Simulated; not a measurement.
# C6H14 (2-methylpentane): PBEsol-D3(BJ)-ATM/ANO-RCC-VDZP (sfX2C, nuclear model gaussian, 1 point charge, start density atoms)

What is the vertical singlet–triplet gap of C6H14 (2-methylpentane) at PBEsol-D3(BJ)-ATM/ANO-RCC-VDZP (sfX2C, nuclear model gaussian, 1 point charge, start density atoms)? 

The results are computed with an electronic-structure code.

11 further runs of the same task are left out: 4 for a known fault of the program, 7 set aside as unsound or not needed. Runs told in other sessions of the task aren't counted.

### Step 1. The system as given

C6H14 has 20 atoms, charge 0, and is taken as a singlet. SMILES: `CCCC(C)C`. The coordinates come from a PBE0-D4/def2-TZVP relaxation. This is one conformer, not always the lowest.

Some bond lengths: C1–C2 1.519 Å, C2–C3 1.520 Å, C3–C4 1.526 Å, C4–C5 1.522 Å, C4–C6 1.522 Å, C1–H7 1.094 Å, C1–H8 1.092 Å, C1–H9 1.094 Å, C2–H10 1.097 Å, C2–H11 1.095 Å, C3–H12 1.099 Å, C3–H13 1.097 Å, C4–H14 1.099 Å, C5–H15 1.093 Å, C5–H16 1.093 Å, C5–H17 1.095 Å. Some angles: C1–C2–C3 112.6°, C2–C3–C4 115.2°, C3–C4–C5 110.4°, C3–C4–C6 112.3°, C5–C4–C6 110.4°, C1–C2–H10 109.6°, C1–C2–H11 109.2°, C3–C2–H10 109.1°, C3–C2–H11 110.0°, C2–C1–H7 111.1°.

### Step 2. The energy at PBEsol-D3(BJ)-ATM/ANO-RCC-VDZP (sfX2C, nuclear model gaussian, 1 point charge, start density atoms)

The input, molecule.yaml:

```yaml
crystal:
  periodic: [false, false, false]
  atoms:
    - {symbol: C, position_ang: [2.750970, -0.566330, -0.208710]}
    - {symbol: C, position_ang: [1.374850, -0.559670, 0.434730]}
    - {symbol: C, position_ang: [0.378280, 0.298840, -0.327410]}
    - {symbol: C, position_ang: [-0.996620, 0.431600, 0.321480]}
    - {symbol: C, position_ang: [-1.848810, 1.435260, -0.441610]}
    - {symbol: C, position_ang: [-1.716830, -0.905390, 0.427960]}
    - {symbol: H, position_ang: [2.704860, -0.952450, -1.231030]}
    - {symbol: H, position_ang: [3.454130, -1.188870, 0.349410]}
    - {symbol: H, position_ang: [3.167610, 0.443690, -0.258670]}
    - {symbol: H, position_ang: [1.452040, -0.191580, 1.464880]}
    - {symbol: H, position_ang: [1.005380, -1.587450, 0.506320]}
    - {symbol: H, position_ang: [0.253860, -0.102670, -1.342540]}
    - {symbol: H, position_ang: [0.803900, 1.302400, -0.452210]}
    - {symbol: H, position_ang: [-0.846950, 0.818340, 1.338990]}
    - {symbol: H, position_ang: [-2.823670, 1.573390, 0.033130]}
    - {symbol: H, position_ang: [-1.360380, 2.411580, -0.498700]}
    - {symbol: H, position_ang: [-2.025140, 1.091720, -1.466160]}
    - {symbol: H, position_ang: [-1.166140, -1.622840, 1.039420]}
    - {symbol: H, position_ang: [-2.706540, -0.781900, 0.875180]}
    - {symbol: H, position_ang: [-1.854780, -1.347670, -0.564450]}
basis:
  gaussian:
    orbitals: ANO-RCC-VDZP.json
    nuclear_model: gaussian
    symmetry_tolerance_ang: 0.001
    point_charges: [{charge: -0.5, position_ang: [-7.5292, -4.1001, 0.2228]}]
hamiltonian:
  xc: {name: PBEsol}
  dispersion: d3bjatm
  pseudopotentials: {relativity: scalar}
scf:
  lower_state_search: standard
```

The basis set ANO-RCC-VDZP is read from a file made from the Basis Set Exchange's data (not shown).

The run is started by

```console
$ dft run molecule.yaml --threads 4 --pin off --max-ram 12180MiB --events-out events.jsonl --progress --plain --runs-dir runs
```

The log of the run:

```text
Warning: RAYON_NUM_THREADS=4 ignored (pool sized by the plan → 4); use --threads N
Functional definition: PBEsol
  name "PBEsol"
  exchange = pbesol_x
  correlation = pbesol_c
1778 factors; their error is unknown
mean field evaluation 1: about -6394.6627 eV, gradient 9.5e1 eV
mean field evaluation 2: about -6353.3247 eV, gradient 1.5e2 eV
mean field evaluation 4: about -6416.9791 eV, gradient 1.2e1 eV
mean field evaluation 8: about -6417.3256 eV, gradient 2.4e-1 eV
mean field evaluation 16: about -6417.2640 eV, gradient 2.0e-4 eV
mean field -6417.26398555 eV, -235.8301016910 hartree, gradient 6.4e-5 eV, S^2 0.000000; 0 other end points of the search recorded, 0 dependent functions left out
reference -6417.26410884 eV, -235.8301062219 hartree; 25, 25 occupied and 129, 129 virtual orbitals, 1778 factors
Total energy: -6417.42442645 eV, -235.8359977857 hartree
Relativity: scalar
```

Run time: 3.9 s. Hardware: 4 threads of Arm Neoverse V1, shared host; peak memory 0.46 GiB.

### Step 3. The triplet, same level

molecule.yaml, as its differences from that of step 2:

```diff
@@ -29,2 +29,5 @@
     point_charges: [{charge: -0.5, position_ang: [-7.5292, -4.1001, 0.2228]}]
+magnetization:
+  spin_polarized: false
+  initial_magnetization: 2
 hamiltonian:
```

The basis set ANO-RCC-VDZP is read from a file made from the Basis Set Exchange's data (not shown).

The run is started by

```console
$ dft run molecule.yaml --threads 4 --pin off --max-ram 12180MiB --events-out events.jsonl --progress --plain --runs-dir runs
```

The log of the run, shortened:

```text
Warning: RAYON_NUM_THREADS=4 ignored (pool sized by the plan → 4); use --threads N
[... 2 set-up lines as earlier in the session ...]
[...]
1778 factors; their error is unknown
[...]
mean field -6409.97828235 eV, -235.5623570369 hartree, gradient 2.7e-6 eV, S^2 2.000000; 10 other end points of the search recorded, 0 dependent functions left out
reference -6409.97836010 eV, -235.5623598942 hartree; 26, 24 occupied and 128, 130 virtual orbitals, 1778 factors
Total energy: -6410.13867771 eV, -235.5682514580 hartree
Relativity: scalar
```

Run time: 41 s. Hardware: 4 threads of Arm Neoverse V1, shared host; peak memory 0.63 GiB.

### Step 4. Results

At PBEsol-D3(BJ)-ATM/ANO-RCC-VDZP (sfX2C, nuclear model gaussian, 1 point charge, start density atoms):

| quantity | value |
| --- | --- |
| singlet: total energy | -235.83600 Eh |
| singlet: dispersion energy | -15.47 kJ/mol |
| triplet: total energy | -235.56825 Eh |
| triplet: dispersion energy | -15.47 kJ/mol |
| triplet: ⟨S²⟩ | 2.000 |
| vertical energy of the triplet above the singlet | 7.286 eV |

**Reading.** At this shape the triplet lies 7.29 eV (168 kcal/mol) above the singlet.
